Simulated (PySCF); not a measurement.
# Static response to an electric field

Thioacetone, C3H6S.
Cartesian coordinates in Å at the GFN2-xTB level; atoms count from 1:
```
atom  x, y, z in Å
C1    -1.2450   -0.1624    0.2519
C2    -0.0497    0.3483   -0.4750
C3     1.2801   -0.0640    0.0537
S4    -0.1902    1.3056   -1.7789
H5    -1.2180    0.1619    1.2928
H6    -1.2464   -1.2531    0.2511
H7    -2.1611    0.1956   -0.2098
H8     2.0833    0.3585   -0.5439
H9     1.3915    0.2656    1.0875
H10    1.3642   -1.1514    0.0481
```

Level: CAM-B3LYP/def2-SVPD (PySCF), static field, nuclei fixed, core orbitals frozen in the response. The polarisability tensor in these axes (au):

```
x    58.15  -1.05   1.10
y    -1.05  55.71 -14.46
z     1.10 -14.46  64.81
```

Task: Give the principal values, the mean and the anisotropy Δα = √{½[(α1 − α2)² + (α2 − α3)² + (α1 − α3)²]}.

Result: Principal values 45.10, 58.02 and 75.54 au; mean 59.55 au = 8.83 Å³ = 9.82 × 10⁻⁴⁰ C²·m²/J; Δα = 26.46 au (44 % of the mean).

Task: What is the dipole moment, and where does it point?

Result: (0.26, -1.76, 2.40) D, 2.99 D in size, pointing from the negative to the positive side. Measured along this direction, the outermost atoms are S4 at the negative end and H5, H9, H10 and H6 at the positive end.

Task: What would n − 1 = 2πNα be for an ideal gas of these molecules at 500 K and 1 atm, electronic part alone?

Result: N = p/kT = 1.4678 × 10¹⁹ cm⁻³, so n − 1 = 2π × N × 8.83 × 10⁻²⁴ cm³ = 814 × 10⁻⁶ at long wavelengths, for an ideal gas.

Task: Find the Langevin capture rate constant for NH4+ (18.034 u) meeting this molecule (74.019 u), k = 2.342 × 10⁻⁹ cm³/s × √(α in Å³ / reduced mass in u).

Result: The reduced mass is 14.50 u, so k = 1.83 × 10⁻⁹ cm³/s. The formula leaves out the permanent dipole, which adds to the capture rate.

Task: Give the principal axes and the span of the nuclei along them.

Result: Largest value along (0.09, -0.59, 0.80), where the nuclei span 3.05 Å; middle along (1.00, 0.04, -0.08), 4.26 Å; least along (0.01, 0.81, 0.59), 1.76 Å. The strongest response doesn't lie along the longest of the three spans.

Task: Traceless (Buckingham) quadrupole moment about the centre of nuclear charge: eigenvalues?

Result: -1.00, 0.36, 0.65 D·Å. The values depend on the origin, since the dipole doesn't vanish. The electronic extent ⟨r²⟩ about the same centre is 407 bohr², a root-mean-square distance of 1.69 Å for the 40 electrons.

Geometry: GFN2-xTB; no solvent, vibrations or thermal averaging.

Cost: the TDDFT CAM-B3LYP/def2-SVPD run behind this (10 atoms in its input) took 10 s of wall time on one thread (processor not recorded).
